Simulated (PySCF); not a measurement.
Task: What does the PBE0-D3(BJ)/def2-SVP structure of `CC(C)C=O` look like in three dimensions?

Result: 
Z-matrix in Å and degrees, rows numbered from 1:
```
C 
C   1  1.5179
C   2  1.5289  1  113.46
C   2  1.5098  1  111.87  3   124.52
O   4  1.2011  2  125.15  1     0.28
H   1  1.1007  2  110.61  3   -61.74
H   1  1.1000  2  110.91  3    58.38
H   1  1.0991  2  111.21  3   179.33
H   2  1.1089  1  109.66  3  -120.02
H   3  1.1017  2  110.79  1    58.44
H   3  1.1015  2  111.80  1   178.83
H   3  1.0998  2  110.70  1   -61.08
H   4  1.1241  2  114.24  1  -179.42
```

Of the pairs four or more bonds apart, O5···H8 is among the closest relative to their van der Waals radii: 2.72 Å, 100 % of the sum of Bondi's values.

Method: PBE0-D3(BJ)/def2-SVP geometry optimisation, gas phase in PySCF 2.14.0.

Point group: C1 (no symmetry element, even within 0.4 Å). Not checked by PBE0-D3(BJ)/def2-SVP frequencies. The numbers are those of one conformer (C1–C2–C4–O5 0°).

Hardware: an Arm Neoverse V2 with one thread, on a shared host. Cost: 36 s wall. This is the geometry optimisation.
